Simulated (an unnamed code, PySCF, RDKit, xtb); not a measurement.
**Si2NH: from the formula to a structure**

Given the formula Si2NH and nothing else, which arrangement of the atoms is the most stable in the gas at 298.15 K, and what are its properties?

Plan: many cheap relaxations first (GFN2-xTB), then density-functional screening, relaxation at PBE-D3(BJ)/def2-SVP, vibrations and a final energy. The numbers are computed, not measured.

8 further runs of the same task are left out: 1 for a known fault of the program, 7 set aside as unsound or not needed.

**1. Drawing up candidates**

A program enumerates the bonding patterns with one Lewis structure each (two rings at most, one unusual centre or charged pair), with their diastereomers. O–O, O–halogen and N–halogen bonds and N–N–N chains are not drawn. 

```csv
label,SMILES,spin
c266,N=[Si]=[Si],triplet
c361,N=[Si]=[Si],singlet
c699,N#[Si][SiH],singlet
c897,N1=[Si]=[SiH]1,singlet
```

Candidates are built by distance geometry, with a force field where one applies, in up to four conformers (letters a to d). 10 starts with atoms placed at random are added, to find patterns that the rules miss.

**2. First filter: tight binding**

All 14 starts are relaxed the same way. One of them, c361a (enumerated, embedded by distance geometry and MMFF94), in full:

File start.xyz:

```xyz
4
c361a
N     -1.125064     1.209808    -1.900932
Si     0.135774     0.785933    -0.861173
Si     0.710482     2.621193     0.424638
H     -2.045983     1.007866    -1.377447
```

Command:

```sh
$ xtb start.xyz --gfn 2 --opt
```

Standard output, shortened:

```text
* xtb version 6.7.1
[...]
          :  # basis functions                  25          :
[...]
          :  # electrons                        14          :
[...]
          :  Hamiltonian                  GFN2-xTB          :
[...]
          :  net charge                          0          :
          :  unpaired electrons                  0          :
[...]
   *** convergence criteria satisfied after 48 iterations ***
[...]
   *** GEOMETRY OPTIMIZATION CONVERGED AFTER 16 ITERATIONS ***
[...]
   *** convergence criteria satisfied after 3 iterations ***
[...]
         ::                     SUMMARY                     ::
         :::::::::::::::::::::::::::::::::::::::::::::::::::::
         :: total energy              -6.788959821819 Eh    ::
         :: gradient norm              0.000128266594 Eh/a0 ::
         :: HOMO-LUMO gap              0.521848133150 eV    ::
         ::.................................................::
         :: SCC energy                -6.862863319341 Eh    ::
         :: -> isotropic ES            0.016980244990 Eh    ::
         :: -> anisotropic ES          0.009868000144 Eh    ::
         :: -> anisotropic XC         -0.045349337386 Eh    ::
         :: -> dispersion             -0.002381385617 Eh    ::
         :: repulsion energy           0.073903497521 Eh    ::
         :: add. restraining           0.000000000000 Eh    ::
         :: total charge               0.000000000000 e     ::
         :::::::::::::::::::::::::::::::::::::::::::::::::::::
[...]
         7        1.9999           -0.2453837              -6.6772 (HOMO)
         8        0.0001           -0.2262062              -6.1554 (LUMO)
[...]
     #   Z          covCN         q      C6AA      α(0)
     1   7 N        1.682    -0.405    31.313     8.267
     2  14 Si       1.792     0.191   194.402    29.631
     3  14 Si       0.970     0.089   240.845    33.719
     4   1 H        0.860     0.126     1.580     1.969
[...]
     #   Z sym  total        # sym  WBO       # sym  WBO       # sym  WBO
 ---------------------------------------------------------------------------
     1   7 N    3.211 --     2 Si   2.116     4 H    0.933     3 Si   0.163
     2  14 Si   4.169 --     1 N    2.116     3 Si   2.020
     3  14 Si   2.200 --     2 Si   2.020     1 N    0.163
     4   1 H    0.984 --     1 N    0.933
 ---------------------------------------------------------------------------
[...]
molecular dipole:
                 x           y           z       tot (Debye)
 q only:        0.490       0.508       0.793
   full:        0.414       0.615       1.006       3.176
molecular quadrupole (traceless):
[...]
          | TOTAL ENERGY               -6.788959821819 Eh   |
          | GRADIENT NORM               0.000128266594 Eh/α |
          | HOMO-LUMO GAP               0.521848133150 eV   |
           -------------------------------------------------
[...]
```

**3. The minima found**

14 of the 14 relaxations converged; 8 ended on a minimum already found. 6 distinct structures remain:

```csv
label,start,SMILES after,spin,energy (kcal/mol),note
c897a,drawn and random,[Si][N][SiH] ‡,singlet,0.0,bonds changed
c692,random,[NH]1[Si][Si]1 ‡,singlet,12.6,
c329,random,[N]1[Si][SiH]1 ‡,singlet,14.6,
c699a,drawn and random,N#[Si][SiH],singlet,18.6,
c361a,drawn,N=[Si]=[Si],singlet,18.9,
c266a,drawn,N=[Si]=[Si],triplet,25.3,
```

‡ marks the bonded skeleton alone, with all bonds drawn single: no Lewis structure was assigned that passes a check against the bond lengths.

GFN2-xTB has no spin polarisation, so it can't rank spin states and is rough for open shells.

**4. Single points on the low minima**

A choice of the minima (the low ones first, few conformers of a pattern, up to a cap) and the lowest that fell apart get a single point at r2SCAN-D4/def2-SVP on the tight-binding geometry, and one at HF/STO-3G for comparison. The lowest singlets are also tried as triplets at the same geometry (label ending in t). The first, c897a:

File input.yaml:

```yaml
crystal:
  periodic: [false, false, false]
  atoms:
    - symbol: N
      position_ang: [-0.280122, 0.906579, -0.890285]
    - symbol: Si
      position_ang: [0.330626, -0.531883, -1.264431]
    - symbol: Si
      position_ang: [-0.739695, 2.400168, -0.211587]
    - symbol: H
      position_ang: [-1.663126, 2.835889, -1.312723]
basis:
  gaussian:
    orbitals: def2-SVP
hamiltonian:
  xc: {name: r2SCAN}
  dispersion: d4
scf:
  lower_state_search: off
```

Command:

```sh
$ dft run input.yaml --threads 1 --pin off --max-ram 2610MiB --events-out events.jsonl --progress --plain --runs-dir runs
```

Standard output, shortened:

```text
Warning: RAYON_NUM_THREADS=1 ignored (pool sized by the plan → 1); use --threads N
Functional definition: r2SCAN
  name "r2SCAN"
[...]
622 factors; their error is unknown
[...]
mean field -17251.35854820 eV, -633.9757332555 hartree, gradient 2.3e-6 eV, S^2 0.000000; 0 other end points of the search recorded, 0 dependent functions left out
reference -17251.35855662 eV, -633.9757335650 hartree; 18, 18 occupied and 37, 37 virtual orbitals, 622 factors
Total energy: -17251.38251943 eV, -633.9766141818 hartree
Checks for a lower state left out: stability, starts, cluster_reference, orbital_swaps, neighbouring_geometries, increment
```

Run time: 3.3 s. Hardware: 1 thread of AMD EPYC (Zen 3), shared host.

Relative energies in kcal/mol, each column from its lowest structure that stays in one piece:

```csv
label,SMILES,spin,GFN2-xTB,HF/STO-3G,r2SCAN-D4/def2-SVP
c692,[NH]1[Si][Si]1 ‡,singlet,12.6,0.0,0.0
c897a,[Si][N][SiH] ‡,singlet,0.0,0.8,3.2
c329,[N]1[Si][SiH]1 ‡,singlet,14.6,29.0,21.2
c897at,[Si][N][SiH] ‡,triplet,–,–,27.4
c692t,[NH]1[Si][Si]1 ‡,triplet,–,–,30.1
c266a,N=[Si]=[Si],triplet,25.3,71.6,39.7
c361a,N=[Si]=[Si],singlet,18.9,108.8,59.0
c329t,[N]1[Si][SiH]1 ‡,triplet,–,–,60.3
c699a,N#[Si][SiH],singlet,18.6,90.0,80.4
```

‡ marks the bonded skeleton alone, with all bonds drawn single: no Lewis structure was assigned that passes a check against the bond lengths.

**5. Relaxing the best candidates**

3 candidates are relaxed at PBE-D3(BJ)/def2-SVP (chosen among the lowest in one piece). The first, c692:

File input.yaml:

```yaml
crystal:
  periodic: [false, false, false]
  atoms:
    - {symbol: "N", position_ang: [0.754714, -0.395072, -0.415100]}
    - {symbol: Si, position_ang: [-0.201253, 0.276182, 0.889800]}
    - {symbol: Si, position_ang: [-0.326087, 0.600914, -1.367713]}
    - {symbol: H, position_ang: [1.531066, -1.029834, -0.548767]}
basis:
  gaussian:
    orbitals: def2-SVP
hamiltonian:
  xc: pbe
  dispersion: d3bj
scf:
  lower_state_search: off
relax:
  f_tol: 0.003
```

Command:

```sh
$ dft run input.yaml --threads 1 --pin off --max-ram 2610MiB --events-out events.jsonl --progress --plain --runs-dir runs
```

Standard output, shortened:

```text
Warning: RAYON_NUM_THREADS=1 ignored (pool sized by the plan → 1); use --threads N
[...]
Functional definition: PBE
  name "PBE"
[...]
622 factors; their error is unknown
[...]
mean field -17244.24024505 eV, -633.7141404399 hartree, gradient 4.2e-6 eV, S^2 0.000000; 0 other end points of the search recorded, 0 dependent functions left out
[...]
reference -17244.24027348 eV, -633.7141414847 hartree; 18, 18 occupied and 37, 37 virtual orbitals, 622 factors
relax step   1: F+E_penalty+E_count = -17244.34359198 eV  Δ(F+E_penalty+E_count) = +0.000e0 eV  max|allowed force component| = 1.435e0 eV/Å  Δτ_max = 0.0000 Å  (17 SCF iters, accepted)
[...]
relax step   4: F+E_penalty+E_count = -17244.42530797 eV  Δ(F+E_penalty+E_count) = -1.053e-2 eV  max|allowed force component| = 1.035e-1 eV/Å  Δτ_max = 0.0225 Å  (21 SCF iters, accepted)
[...]
relax step   5: F+E_penalty+E_count = -17244.42545125 eV  Δ(F+E_penalty+E_count) = -1.433e-4 eV  max|allowed force component| = 2.386e-3 eV/Å  Δτ_max = 0.0016 Å  (14 SCF iters, accepted)
Total energy: -17244.42547972 eV, -633.7209476882 hartree
Atom 0 at     0.739215    -0.382051    -0.412228 Å, force     0.000842    -0.000705     0.000033 eV/Å
Atom 1 at    -0.189143     0.260427     0.945939 Å, force    -0.001587     0.001228     0.000988 eV/Å
Atom 2 at    -0.320107     0.601544    -1.426923 Å, force    -0.001641     0.001418    -0.000491 eV/Å
Atom 3 at     1.528475    -1.027730    -0.548568 Å, force     0.002386    -0.001941    -0.000530 eV/Å
Dipole moment:     0.223426    -0.182780    -0.038601 e Å
Checks for a lower state left out: stability, starts, cluster_reference, orbital_swaps, neighbouring_geometries, increment
```

It took 10 s on 1 thread of AMD EPYC (Zen 3), shared host.

Energy change by step (eV): 0.0000, -0.0712, -0.0673, -0.0817, -0.0819.

After the run. Bond lengths: N1–Si2 1.766 Å, N1–Si3 1.766 Å, N1–H4 1.029 Å. Angles: Si2–N1–Si3 85.6°, Si2–N1–H4 137.2°, Si3–N1–H4 137.2°. A long bond or contact: Si2–Si3 2.401 Å.

**6. After refinement**

```csv
label,spin,r2SCAN-D4/def2-SVP (kcal/mol),"PBE-D3(BJ)/def2-SVP, relaxed (kcal/mol)",time
c692,singlet,0.0,0.0,10 s
c897a,singlet,3.2,5.7,14 s
c329,singlet,21.2,22.6,13 s
```

c692: Bond lengths: N1–Si2 1.766 Å, N1–Si3 1.766 Å, N1–H4 1.029 Å. Angles: Si2–N1–Si3 85.6°, Si2–N1–H4 137.2°, Si3–N1–H4 137.2°. A long bond or contact: Si2–Si3 2.401 Å.

c897a: Bond lengths: N1–Si2 1.611 Å, N1–Si3 1.730 Å, Si3–H4 1.559 Å. Angles: Si2–N1–Si3 170.7°, N1–Si3–H4 96.8°.

c329: Bond lengths: N1–Si2 1.691 Å, N1–Si3 1.760 Å, Si2–Si3 2.375 Å, Si3–H4 1.534 Å. Angles: N1–Si2–Si3 47.7°, Si2–N1–Si3 87.0°, N1–Si3–Si2 45.3°, N1–Si3–H4 103.3°, Si2–Si3–H4 148.6°.

**7. Are they minima? Harmonic frequencies**

The lowest few in one piece go on as finalists. Harmonic vibrations at PBE-D3(BJ)/def2-SVP test each finalist and give the zero-point energy and the thermal terms. The first, c692:

File input.yaml:

```yaml
crystal:
  periodic: [false, false, false]
  atoms:
    - {symbol: "N", position_ang: [0.739215, -0.382051, -0.412228]}
    - {symbol: Si, position_ang: [-0.189143, 0.260427, 0.945939]}
    - {symbol: Si, position_ang: [-0.320107, 0.601544, -1.426923]}
    - {symbol: H, position_ang: [1.528475, -1.027730, -0.548568]}
basis:
  gaussian:
    orbitals: def2-SVP
hamiltonian:
  xc: pbe
  dispersion: d3bj
scf:
  lower_state_search: off
phonons: {}
```

Command:

```sh
$ dft run input.yaml --threads 1 --pin off --max-ram 2610MiB --events-out events.jsonl --progress --plain --runs-dir runs
```

Standard output, shortened:

```text
Warning: RAYON_NUM_THREADS=1 ignored (pool sized by the plan → 1); use --threads N
[... 2 set-up lines as earlier in the session ...]
[...]
622 factors; their error is unknown
[...]
mean field -17244.32232583 eV, -633.7171568528 hartree, gradient 1.2e-6 eV, S^2 0.000000; 0 other end points of the search recorded, 0 dependent functions left out
[...]
reference -17244.32235429 eV, -633.7171578988 hartree; 18, 18 occupied and 37, 37 virtual orbitals, 622 factors
[...]
622 factors; their error is unknown
mean field -17244.32212444 eV, -633.7171494518 hartree, gradient 1.1e-6 eV, S^2 0.000000; 0 other end points of the search recorded, 0 dependent functions left out
[...]
reference -17244.32215290 eV, -633.7171504976 hartree; 18, 18 occupied and 37, 37 virtual orbitals, 622 factors
[...]
622 factors; their error is unknown
[...]
622 factors; their error is unknown
mean field -17244.32231621 eV, -633.7171564992 hartree, gradient 1.6e-6 eV, S^2 0.000000; 0 other end points of the search recorded, 0 dependent functions left out
[...]
reference -17244.32234467 eV, -633.7171575452 hartree; 18, 18 occupied and 37, 37 virtual orbitals, 622 factors
Total energy: -17244.42547972 eV, -633.7209476881 hartree
Atom 0 at     0.739215    -0.382051    -0.412228 Å, force     0.000869    -0.000729     0.000030 eV/Å
Atom 1 at    -0.189143     0.260427     0.945939 Å, force    -0.001594     0.001234     0.000990 eV/Å
Atom 2 at    -0.320107     0.601544    -1.426923 Å, force    -0.001650     0.001426    -0.000492 eV/Å
Atom 3 at     1.528475    -1.027730    -0.548568 Å, force     0.002375    -0.001931    -0.000528 eV/Å
Dipole moment:     0.223426    -0.182780    -0.038602 e Å
Vibrations: 409.25 674.91 698.32 843.42 926.86 3423.43 cm⁻¹, zero-point energy 0.432469 eV
Checks for a lower state left out: stability, starts, cluster_reference, orbital_swaps, neighbouring_geometries, increment
```

It took 25 s on 1 thread of AMD EPYC (Zen 3), shared host.

**8. Thermal terms of the finalists**

At 298.15 K and 1 atm, ideal gas, rigid rotor and harmonic oscillator:

```csv
label,SMILES,spin,point group,lowest mode (cm⁻¹),zero-point (kcal/mol),G − E (kcal/mol)
c692,[NH]1[Si][Si]1 ‡,singlet,C2v,409,10.0,-6.0
c897a,[Si][N][SiH] ‡,singlet,Cs,154,6.9,-9.7
c329,[N]1[Si][SiH]1 ‡,singlet,Cs,247,6.9,-9.7
```

‡ marks the bonded skeleton alone, with all bonds drawn single: no Lewis structure was assigned that passes a check against the bond lengths.

**9. Energies at the top level**

Each finalist gets a single point at CCSD(T)/def2-TZVPP.

c692, CCSD(T)/def2-TZVPP:

File input.yaml:

```yaml
crystal:
  periodic: [false, false, false]
  atoms:
    - {symbol: N, position_ang: [0.739215, -0.382051, -0.412228]}
    - {symbol: Si, position_ang: [-0.189143, 0.260427, 0.945939]}
    - {symbol: Si, position_ang: [-0.320107, 0.601544, -1.426923]}
    - {symbol: H, position_ang: [1.528475, -1.027730, -0.548568]}
basis:
  gaussian: {orbitals: def2-TZVPP}
correlation: {method: ccsd_t, frozen_orbitals: {H: 0, Si: 5, "N": 1}}
```

Command:

```sh
$ dft run input.yaml --threads 1 --pin off --max-ram 2610MiB --events-out events.jsonl --progress --plain --runs-dir runs
```

Standard output, shortened:

```text
Warning: RAYON_NUM_THREADS=1 ignored (pool sized by the plan → 1); use --threads N
Functional definition: HF
  name "HF"
[...]
773 factors; integrals over basis functions are off by at most 1.0e-3 eV
[...]
mean field -17221.77201121 eV, -632.8884480755 hartree, gradient 2.5e-6 eV, S^2 0.000000; 0 other end points of the search recorded, 0 dependent functions left out
11 core orbitals not correlated: weight in the atoms' cores, before any rotation towards them, 1.000 or more for the frozen orbitals, at most 0.000 for the correlated occupied ones
reference -17221.77201121 eV, -632.8884480755 hartree; 7, 7 occupied and 111, 111 virtual orbitals, 773 factors
second order -10.93361049 eV of doubles, -0.00000000 eV of singles
cycle   1  -11.07854001 eV  change   -1.4e-1 eV  update   1.1e-1
[...]
cycle  11  -11.58651336 eV  change   -1.4e-5 eV  update   6.2e-6
perturbative correction -0.66516616 eV, -0.0244444056 hartree
Total energy: -17234.02369073 eV, -633.3386889934 hartree
```

Run time: 16 s. Hardware: 1 thread of AMD EPYC (Zen 3), shared host.

**10. c897a at CCSD(T)/def2-TZVPP**

File input.yaml:

```yaml
basis:
  gaussian:
    orbitals: def2-TZVPP
crystal:
  periodic: [false, false, false]
  atoms:
    - {symbol: N, position_ang: [-0.260172, 0.895948, -0.866527]}
    - {symbol: Si, position_ang: [0.326312, -0.545170, -1.284878]}
    - {symbol: Si, position_ang: [-0.732530, 2.414883, -0.186088]}
    - {symbol: H, position_ang: [-1.685926, 2.845092, -1.341534]}
correlation:
  method: ccsd_t
  frozen_orbitals: {H: 0, Si: 5, "N": 1}
```

Command:

```sh
$ dft run input.yaml --threads 1 --pin off --max-ram 2610MiB --events-out events.jsonl --progress --plain --runs-dir runs
```

Standard output, shortened:

```text
Warning: RAYON_NUM_THREADS=1 ignored (pool sized by the plan → 1); use --threads N
[... 2 set-up lines as earlier in the session ...]
[...]
772 factors; integrals over basis functions are off by at most 6.7e-4 eV
[...]
mean field -17221.88226766 eV, -632.8924999254 hartree, gradient 1.6e-6 eV, S^2 0.000000; 2 other end points of the search recorded, 0 dependent functions left out; unrestricted orbitals would lower it
11 core orbitals not correlated: weight in the atoms' cores, before any rotation towards them, 1.000 or more for the frozen orbitals, at most 0.000 for the correlated occupied ones
reference -17221.88226766 eV, -632.8924999254 hartree; 7, 7 occupied and 111, 111 virtual orbitals, 772 factors
second order -10.80275940 eV of doubles, -0.00000000 eV of singles
cycle   1  -10.80572112 eV  change   -3.0e-3 eV  update   1.3e-1
[...]
cycle  13  -11.40437577 eV  change   -6.5e-6 eV  update   4.3e-6
perturbative correction -0.65348164 eV, -0.0240150075 hartree
Total energy: -17233.94012507 eV, -633.3356180121 hartree
```

Wall time 23 s (1 thread of AMD EPYC (Zen 3), shared host); peak memory 0.56 GiB.

For c897a the log finds that unrestricted Hartree-Fock orbitals lie lower, a sign to watch the closed-shell reference there.

**11. Putting it together**

Energies in kcal/mol from c897a; G adds the thermal terms to the CCSD(T)/def2-TZVPP energy. The columns left of the relaxed level are at the tight-binding geometries.

```csv
label,SMILES,spin,GFN2-xTB,HF/STO-3G,r2SCAN-D4/def2-SVP,PBE-D3(BJ)/def2-SVP,HF/def2-TZVPP,MP2/def2-TZVPP,CCSD(T)/def2-TZVPP,G,share at equilibrium,T1
c897a,[Si][N][SiH] ‡,singlet,0.0,0.0,0.0,0.0,0.0,0.0,0.0,0.0,95.0 %,0.023
c692,[NH]1[Si][Si]1 ‡,singlet,12.6,-0.8,-3.2,-5.7,2.5,-0.5,-1.9,1.7,5.0 %,0.021
c329,[N]1[Si][SiH]1 ‡,singlet,14.6,28.1,18.0,17.0,23.4,16.7,17.3,17.3,< 0.1 %,0.021
```

‡ marks the bonded skeleton alone, with all bonds drawn single: no Lewis structure was assigned that passes a check against the bond lengths.

Lowest found: c897a, `[Si][N][SiH]` ‡, a singlet of point group Cs. Bond lengths: N1–Si2 1.611 Å, N1–Si3 1.730 Å, Si3–H4 1.559 Å. Angles: Si2–N1–Si3 170.7°, N1–Si3–H4 96.8°.

```xyz
4

N    -0.2602    0.8959   -0.8665
Si    0.3263   -0.5452   -1.2849
Si   -0.7325    2.4149   -0.1861
H    -1.6859    2.8451   -1.3415
```

‡ marks the bonded skeleton alone, with all bonds drawn single: no Lewis structure was assigned that passes a check against the bond lengths.

**12. Density, orbitals and dipole (PBE0/def2-TZVPD)**

File input.yaml:

```yaml
crystal:
  periodic: [false, false, false]
  atoms:
    - {symbol: "N", position_ang: [-0.260172, 0.895948, -0.866527]}
    - {symbol: Si, position_ang: [0.326312, -0.545170, -1.284878]}
    - {symbol: Si, position_ang: [-0.732530, 2.414883, -0.186088]}
    - {symbol: H, position_ang: [-1.685926, 2.845092, -1.341534]}
basis:
  gaussian:
    orbitals: def2-TZVPD
hamiltonian:
  xc: {name: PBE0}
output: {forces: true, orbitals: {seedname: orbitals}}
```

Command:

```sh
$ dft run input.yaml --threads 1 --pin off --max-ram 2610MiB --events-out events.jsonl --progress --plain --runs-dir runs
```

Standard output, shortened:

```text
Warning: RAYON_NUM_THREADS=1 ignored (pool sized by the plan → 1); use --threads N
Functional definition: PBE0
  name "PBE0"
[...]
822 factors; their error is unknown
[...]
mean field -17252.53596326 eV, -634.0190024610 hartree, gradient 3.4e-5 eV, S^2 0.000000; 0 other end points of the search recorded, 0 dependent functions left out
[...]
reference -17252.53598902 eV, -634.0190034074 hartree; 18, 18 occupied and 114, 114 virtual orbitals, 822 factors
Total energy: -17252.53598902 eV, -634.0190034074 hartree
Atom 0 at    -0.260172     0.895948    -0.866527 Å, force     0.366917    -0.790620    -0.155453 eV/Å
Atom 1 at     0.326312    -0.545170    -1.284878 Å, force    -0.564941     1.401055     0.415391 eV/Å
Atom 2 at    -0.732530     2.414883    -0.186088 Å, force     0.012638    -0.521653    -0.479701 eV/Å
Atom 3 at    -1.685926     2.845092    -1.341534 Å, force     0.185385    -0.088782     0.219763 eV/Å
Dipole moment:     0.142402    -0.396127    -0.145925 e Å
```

Wall time 10 s (1 thread of AMD EPYC (Zen 3), shared host).

(Part 1 of 2 ends here.)
